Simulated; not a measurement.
# One shape, several levels: quartet [CF2]+

Aim: a comparison of 6 runs (U-r2SCAN/cc-pVTZ, U-revPBE/cc-pVTZ, UBHLYP/cc-pVTZ, UPBE0/cc-pVTZ, USVWN5/cc-pVTZ, RPA@PBE/cc-pVTZ) of quartet [CF2]+. 

The calculation is run with an electronic-structure code.

1 further run of the same task is left out (set aside as unsound or not needed).

### Step 1. The structure to begin with

[CF2]+ has 3 atoms, charge +1, and is taken as a quartet. As SMILES of the parent species, `F[C+]F`. Geometry: relaxed at PBE0-D4/def2-TZVP. That shape belongs to the parent species and isn't relaxed for this state.

Bond lengths: F1–C2 1.214 Å, C2–F3 1.214 Å. Angles: F1–C2–F3 124.6°.

### Step 2. A single-point energy at U-r2SCAN/cc-pVTZ (run 1)

molecule.yaml

```yaml
crystal:
  periodic: [false, false, false]
  atoms:
    - symbol: F
      position_ang: [0.379110, 0.972980, 0.316190]
    - symbol: C
      position_ang: [0.275710, -0.221360, 0.127270]
    - symbol: F
      position_ang: [-0.654830, -0.751620, -0.443470]
basis:
  gaussian:
    orbitals: cc-pVTZ
total_charge: 1
magnetization:
  spin_polarized: true
  initial_magnetization: 3
hamiltonian:
  xc: r2scan
accuracy: high
output: {orbitals: {seedname: orbitals}}
```

Run with:

```
$ dft run molecule.yaml --threads 1 --pin off --max-ram 3480MiB --events-out events.jsonl --progress --plain --runs-dir runs
```

Standard output:

```text
Warning: RAYON_NUM_THREADS=1 ignored (pool sized by the plan → 1); use --threads N
Functional definition: r2SCAN
  name "r2SCAN"
  parameter k0 = 0.174
  parameter k1 = 0.065
  parameter a1 = 4.9479
  exchange = r2scan_x(k0 = k0, k1 = k1, a1 = a1)
  correlation = r2scan_c
1443 factors; integrals over basis functions are off by at most 3.3e-9 eV
mean field evaluation 1: about -6446.4390 eV, gradient 3.2e1 eV
mean field evaluation 2: about -6447.0251 eV, gradient 2.9e1 eV
mean field evaluation 4: about -6448.8827 eV, gradient 8.3e-1 eV
mean field evaluation 8: about -6448.8804 eV, gradient 2.3e-2 eV
mean field evaluation 16: about -6448.8804 eV, gradient 1.7e-6 eV
mean field evaluation 32: about -6448.7628 eV, gradient 3.5e-8 eV
mean field -6448.88040146 eV, -236.9919835457 hartree, gradient 3.3e-8 eV, S^2 3.757593; 4 other end points of the search recorded, 0 dependent functions left out
reference -6448.88040234 eV, -236.9919835777 hartree; 13, 10 occupied and 77, 80 virtual orbitals, 1443 factors
Total energy: -6448.88040234 eV, -236.9919835777 hartree
```

Run time: 19 s. Hardware: 1 thread of Arm Neoverse V1, shared host; peak memory 0.27 GiB.

### Step 3. A single-point energy at U-revPBE/cc-pVTZ (run 2)

job.yaml

```yaml
crystal:
  periodic: [false, false, false]
  atoms:
    - {symbol: F, position_ang: [0.379110, 0.972980, 0.316190]}
    - {symbol: C, position_ang: [0.275710, -0.221360, 0.127270]}
    - {symbol: F, position_ang: [-0.654830, -0.751620, -0.443470]}
basis:
  gaussian:
    orbitals: cc-pVTZ
total_charge: 1
magnetization:
  spin_polarized: true
  initial_magnetization: 3
hamiltonian:
  xc: {name: revPBE}
accuracy: high
output: {orbitals: {seedname: orbitals}}
```

Run with:

```
$ dft run job.yaml --threads 1 --pin off --max-ram 3480MiB --events-out events.jsonl --progress --plain --runs-dir runs
```

Standard output:

```text
Warning: RAYON_NUM_THREADS=1 ignored (pool sized by the plan → 1); use --threads N
Functional definition: revPBE
  name "revPBE"
  parameter kappa = 1.245
  parameter beta = 0.06672455060314922
  exchange = pbe_x(kappa = kappa, mu = beta*pi^2/3)
  correlation = pbe_c(beta = beta)
1443 factors; integrals over basis functions are off by at most 3.3e-9 eV
mean field evaluation 1: about -6446.6381 eV, gradient 3.4e1 eV
mean field evaluation 2: about -6446.6071 eV, gradient 3.5e1 eV
mean field evaluation 4: about -6449.5732 eV, gradient 7.4e-1 eV
mean field evaluation 8: about -6449.5731 eV, gradient 1.8e-2 eV
mean field evaluation 16: about -6449.5731 eV, gradient 4.0e-6 eV
mean field evaluation 32: about -6449.4668 eV, gradient 2.6e-4 eV
mean field -6449.57311592 eV, -237.0174403324 hartree, gradient 1.5e-8 eV, S^2 3.753836; 4 other end points of the search recorded, 0 dependent functions left out
reference -6449.57311844 eV, -237.0174404252 hartree; 13, 10 occupied and 77, 80 virtual orbitals, 1443 factors
Total energy: -6449.57311844 eV, -237.0174404252 hartree
```

Wall time 8.1 s (1 thread of Arm Neoverse V1, shared host); peak memory 0.2 GiB.

Runs 3 to 4 aren't shown in full; the table further down has their settings and results.

### Step 4. The energy at USVWN5/cc-pVTZ (run 5)

molecule.yaml

```yaml
crystal:
  periodic: [false, false, false]
  atoms:
    - {symbol: F, position_ang: [0.379110, 0.972980, 0.316190]}
    - {symbol: C, position_ang: [0.275710, -0.221360, 0.127270]}
    - {symbol: F, position_ang: [-0.654830, -0.751620, -0.443470]}
basis:
  gaussian:
    orbitals: cc-pVTZ
total_charge: 1
magnetization:
  spin_polarized: true
  initial_magnetization: 3
hamiltonian:
  xc: {name: SVWN5}
accuracy: high
output: {orbitals: {seedname: orbitals}}
```

Run with:

```
$ dft run molecule.yaml --threads 1 --pin off --max-ram 3480MiB --events-out events.jsonl --progress --plain --runs-dir runs
```

Standard output:

```text
Warning: RAYON_NUM_THREADS=1 ignored (pool sized by the plan → 1); use --threads N
Functional definition: SVWN5
  name "SVWN5"
  exchange = slater_x
  correlation = vwn5_c
1443 factors; integrals over basis functions are off by at most 3.3e-9 eV
mean field evaluation 1: about -6404.5020 eV, gradient 3.5e1 eV
mean field evaluation 2: about -6404.3108 eV, gradient 3.7e1 eV
mean field evaluation 4: about -6407.4752 eV, gradient 6.4e-1 eV
mean field evaluation 8: about -6407.4744 eV, gradient 3.6e-2 eV
mean field evaluation 16: about -6407.4744 eV, gradient 7.7e-6 eV
mean field evaluation 32: about -6407.3451 eV, gradient 1.2e-4 eV
mean field -6407.47439066 eV, -235.4703407145 hartree, gradient 1.8e-9 eV, S^2 3.752452; 4 other end points of the search recorded, 0 dependent functions left out
reference -6407.47439236 eV, -235.4703407772 hartree; 13, 10 occupied and 77, 80 virtual orbitals, 1443 factors
Total energy: -6407.47439236 eV, -235.4703407772 hartree
```

It took 4.2 s on 1 thread of Arm Neoverse V1, shared host; peak memory 0.19 GiB.

### Step 5. The energy at RPA@PBE/cc-pVTZ (run 6)

molecule.yaml

```yaml
basis:
  gaussian:
    orbitals: cc-pVTZ
crystal:
  periodic: [false, false, false]
  atoms:
    - {symbol: F, position_ang: [0.379110, 0.972980, 0.316190]}
    - {symbol: C, position_ang: [0.275710, -0.221360, 0.127270]}
    - {symbol: F, position_ang: [-0.654830, -0.751620, -0.443470]}
total_charge: 1
magnetization:
  spin_polarized: true
  initial_magnetization: 3
hamiltonian:
  xc: pbe
correlation:
  method: rpa
  frozen_orbitals: {C: 1, F: 1}
accuracy: high
```

Run with:

```
$ dft run molecule.yaml --threads 1 --pin off --max-ram 3480MiB --events-out events.jsonl --progress --plain --runs-dir runs
```

Standard output, shortened:

```text
Warning: RAYON_NUM_THREADS=1 ignored (pool sized by the plan → 1); use --threads N
Functional definition: PBE
  name "PBE"
[...]
1443 factors; integrals over basis functions are off by at most 3.3e-9 eV
[...]
mean field -6445.20873255 eV, -236.8570522018 hartree, gradient 2.4e-8 eV, S^2 3.753486; 6 other end points of the search recorded, 0 dependent functions left out
3 core orbitals not correlated: weight in the atoms' cores, before any rotation towards them, 1.000 or more for the frozen orbitals, at most 0.000 for the correlated occupied ones
reference -6422.96441760 eV, -236.0395887052 hartree; 10, 7 occupied and 77, 80 virtual orbitals, 1443 factors
Total energy: -6448.14088871 eV, -236.9648069531 hartree
```

It took 17 s on 1 thread of Arm Neoverse V1, shared host; peak memory 0.28 GiB.

### Step 6. All runs side by side

```
run             level  frozen core orbitals  energy (Eh)  HOMO energy (eV)   ⟨S²⟩  wall time
  1  U-r2SCAN/cc-pVTZ                     –  -236.991984            -13.35  3.758       19 s
  2  U-revPBE/cc-pVTZ                     –  -237.017440            -12.70  3.754      8.1 s
  3    UBHLYP/cc-pVTZ                     –  -236.977437            -16.41  3.767      9.6 s
  4     UPBE0/cc-pVTZ                     –  -236.847056            -14.65  3.758        9 s
  5    USVWN5/cc-pVTZ                     –  -235.470341            -12.79  3.752      4.2 s
  6   RPA@PBE/cc-pVTZ                     3  -236.964807                 –  3.753       17 s
```

### Step 7. Outcome

| quantity | value |
| --- | --- |
| run 6: total energy | -236.96481 Eh |
| run 6: RPA correlation energy (valence) | -925.2 mEh |
| run 6: ⟨S²⟩ of the reference determinant | 3.753 |

What this shows: Totals of different functionals can't be ranked against each other. All runs together took 67 s, the longest 19 s.
